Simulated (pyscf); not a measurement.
Structures and frequencies: ωB97X-D3(BJ)/def2-SVP in PySCF.

Question: Estimate the classical barrier height and the reaction energy of H₂N–Ge•(Cl)–Cl + H₂ → Cl–Ge:–Cl [singlet] + H• + NH₃ at ωB97M-D3(BJ)/def2-TZVP. The overall change runs on the doublet surface, breaks Ge–N, H–H and forms H–N; take the separated reactants as zero.

Answer: ΔE‡ = 30.0 kcal/mol, ΔE = +37.6 kcal/mol. Zero-point energy shifts the barrier by +0.1 kcal/mol. The saddle is a hydrogen transfer from H₂ to nitrogen, with an imaginary mode of 1856i cm⁻¹. On the product side the descent ends in an adduct with a Ge–N contact, 24.6 kcal/mol under the separated species and 15.3 kcal/mol under the saddle at ωB97X-D3(BJ)/def2-TZVP. At ωB97M-D3(BJ) the saddle lies under the separated products, which points to a path from their complex (located at ωB97X-D3(BJ) alone), and parting the products costs more than the saddle. The Ge–N bond, broken in the overall change, persists as a longer contact in the product adduct; parting that adduct is a step of its own. One saddle was located; it need not be the lowest between these sides. Elements up to Kr have no core potential and no relativistic terms here.
